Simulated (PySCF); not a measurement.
# C3H2N2 (SMILES N#CCC#N): levels of theory compared

Wanted: a comparison of 6 runs (HF/STO-3G, HF/3-21G, B3LYP/6-31G*, B2PLYP/cc-pVDZ, wB97M-V/cc-pVDZ, SCS-MP2/cc-pVDZ) of C3H2N2. Input form: a Python script.

Program for the calculation: PySCF 2.14.0.

3 further runs of the same task are left out: 1 that didn't finish, 2 set aside as unsound or not needed.

### Step 1. The structure to begin with

The species is C3H2N2 (7 atoms), meant as a singlet with charge 0. As SMILES, `N#CCC#N`. The C3–C4 distance was set to 2.171 Å, away from the relaxed value. At this shape a bond of the SMILES string is far longer than usual.

Bond lengths: N1–C2 1.141 Å, C2–C3 1.447 Å, C4–N5 1.141 Å, C3–H6 1.096 Å, C3–H7 1.096 Å. Angles: N1–C2–C3 179.6°, C2–C3–H6 109.3°, C2–C3–H7 109.4°, H6–C3–H7 109.4°. A long bond or contact: C3–C4 2.171 Å.

### Step 2. A single-point energy at HF/STO-3G (run 1)

input.py reads:

```python
from pyscf import gto

system = gto.M(
    atom=[
    ('N', (-0.946446, -2.323719, 1.190085)),
    ('C', (-0.785706, -1.203099, 1.048845)),
    ('C', (-0.577686, 0.218901, 0.878105)),
    ('C', (0.632360, 0.585650, -0.886820)),
    ('N', (1.271200, 0.775510, -1.812860)),
    ('H', (-0.063896, 0.618081, 1.759735)),
    ('H', (-1.546556, 0.717421, 0.764425)),
],
    verbose=4,
    charge=0,
    max_memory=1860,
    basis='sto-3g',
)

myscf = system.RHF()
myscf.conv_tol = 1e-10
myscf.kernel()
if not myscf.converged:
    myscf = myscf.newton().run(myscf.mo_coeff, myscf.mo_occ)

energy = myscf.e_tot
print(f'total energy: {energy:.8f} hartree')
```

Command:

```
$ OMP_NUM_THREADS=1 python input.py
```

Standard output:

```text
PySCF version 2.14.0

[... 63 lines left out ...]
converged SCF energy = -220.655099048178
total energy: -220.65509905 hartree
```

Wall time 0.64 s (1 thread of Arm Neoverse V2, shared host); peak memory 0.12 GiB.

### Step 3. A single-point energy at HF/3-21G (run 2)

calc.py reads:

```python
from pyscf import gto

system = gto.Mole()
system.atom = '''
N     -1.788524    -4.391193     2.248935
C     -1.484769    -2.273528     1.982030
C     -1.091668     0.413663     1.659378
C      1.194987     1.106718    -1.675847
N      2.402220     1.465502    -3.425809
H     -0.120746     1.168004     3.325417
H     -2.922567     1.355729     1.444554
'''
system.basis = '3-21g'
system.spin = 0
system.max_memory = 1860
system.verbose = 3
system.unit = 'bohr'
system.build()

mf = system.RHF()
mf.conv_tol = 1e-10
mf.kernel()
if not mf.converged:
    mf = mf.newton().run(mf.mo_coeff, mf.mo_occ)

etot = mf.e_tot
print('E = %.10f Eh' % etot)
```

Command:

```
$ OMP_NUM_THREADS=1 python calc.py
```

Standard output:

```text
converged SCF energy = -222.274460257903
E = -222.2744602579 Eh
```

It took 0.66 s on 1 thread of Arm Neoverse V2, shared host; peak memory 0.12 GiB.

### Step 4. The energy at B3LYP/6-31G(d) (spherical functions) (run 3)

calc.py reads:

```python
from pyscf import gto, dft

molecule = gto.M(
    atom='''
N   -0.946446  -2.323719   1.190085
C   -0.785706  -1.203099   1.048845
C   -0.577686   0.218901   0.878105
C    0.632360   0.585650  -0.886820
N    1.271200   0.775510  -1.812860
H   -0.063896   0.618081   1.759735
H   -1.546556   0.717421   0.764425
''',
    verbose=4,
    charge=0,
    basis='6-31g*',
    max_memory=1860,
)

mf = dft.RKS(molecule, xc='b3lyp')
mf.conv_tol = 1e-10
mf.grids.level = 5
mf.kernel()
if not mf.converged:
    mf = mf.newton().run(mf.mo_coeff, mf.mo_occ)

etot = mf.e_tot
print('E = %.10f Eh' % etot)
```

Command:

```
$ OMP_NUM_THREADS=1 python calc.py
```

Standard output:

```text
PySCF version 2.14.0

[... 79 lines left out ...]
converged SCF energy = -224.870555105982
E = -224.8705551060 Eh
```

Run time: 14 s. Hardware: 1 thread of Arm Neoverse V2, shared host; peak memory 0.37 GiB.

Runs 4 to 5 aren't shown in full; the table further down has their settings and results.

### Step 5. A single-point energy at SCS-MP2/cc-pVDZ (run 6)

input.py reads:

```python
from pyscf import gto, scf, mp

system = gto.M(
    atom='''
N       -0.946446      -2.323719       1.190085
C       -0.785706      -1.203099       1.048845
C       -0.577686       0.218901       0.878105
C        0.632360       0.585650      -0.886820
N        1.271200       0.775510      -1.812860
H       -0.063896       0.618081       1.759735
H       -1.546556       0.717421       0.764425
''',
    basis='cc-pvdz',
    max_memory=1860,
    verbose=4,
)

hf = scf.RHF(system)
hf.conv_tol = 1e-10
hf.kernel()
if not hf.converged:
    hf = hf.newton().run(hf.mo_coeff, hf.mo_occ)

pt = mp.MP2(hf, frozen=5).run()
e_tot = hf.e_tot + 1.2 * pt.e_corr_os + pt.e_corr_ss / 3
print('E = %.10f Eh' % e_tot)
```

Command:

```
$ OMP_NUM_THREADS=1 python input.py
```

Standard output:

```text
PySCF version 2.14.0

[... 69 lines left out ...]
converged SCF energy = -223.546323182299
[... 1 line left out ...]
******** <class 'pyscf.mp.mp2.RMP2'> ********
nocc = 12, nmo = 75
frozen orbitals 5
E(RMP2) = -224.238069654854  E_corr = -0.691746472555047
E(SCS-RMP2) = -224.221985781799  E_corr = -0.675662599500345
E_corr(same-spin) = -0.178192116421974
E_corr(oppo-spin) = -0.513554356133072
E = -224.2219857818 Eh
```

It took 1.4 s on 1 thread of Arm Neoverse V2, shared host; peak memory 0.18 GiB.

### Step 6. Overview of the runs

```csv
run,level,integration grid,frozen core orbitals,energy (Eh),dipole moment (D) of the reference,HOMO energy (eV),LUMO energy (eV),wall time
1,HF/STO-3G,–,–,-220.655099,4.20,-10.88,2.94,0.64 s
2,HF/3-21G,–,–,-222.274460,5.23,-12.99,0.40,0.66 s
3,B3LYP/6-31G* (spherical functions),5,–,-224.870555,4.41,-9.52,-3.94,14 s
4,B2PLYP/cc-pVDZ,5,5,-224.675826,4.73,-11.07,-2.41,15 s
5,wB97M-V/cc-pVDZ,5,–,-224.817673,4.47,-12.12,-1.68,72 s
6,SCS-MP2/cc-pVDZ,–,5,-224.221986,5.29,-13.01,0.09,1.4 s
```

### Step 7. Outcome

```
                                          quantity          value
                               run 6: total energy  -224.22199 Eh
       run 6: dipole moment (Hartree–Fock density)         5.29 D
        run 6: HOMO energy (Hartree–Fock orbitals)      -13.01 eV
        run 6: LUMO energy (Hartree–Fock orbitals)        0.09 eV
      run 6: HOMO–LUMO gap (Hartree–Fock orbitals)       13.10 eV
run 6: correlation energy (5 core orbitals frozen)     -675.7 mEh
```

Over runs 1, 2, 3, 4, 5 the dipole moment (its size) runs from 4.20 D (HF/STO-3G) to 5.23 D (HF/3-21G). Over runs 1, 2, 3, 4, 5 the HOMO–LUMO gap runs from 5.58 eV (B3LYP/6-31G*) to 13.82 eV (HF/STO-3G). The two ends differ in method and basis. Totals of different functionals can't be ranked against each other. In run 1 the basis is minimal, so the values are rough. All runs together took 1.7 min, the longest 72 s.
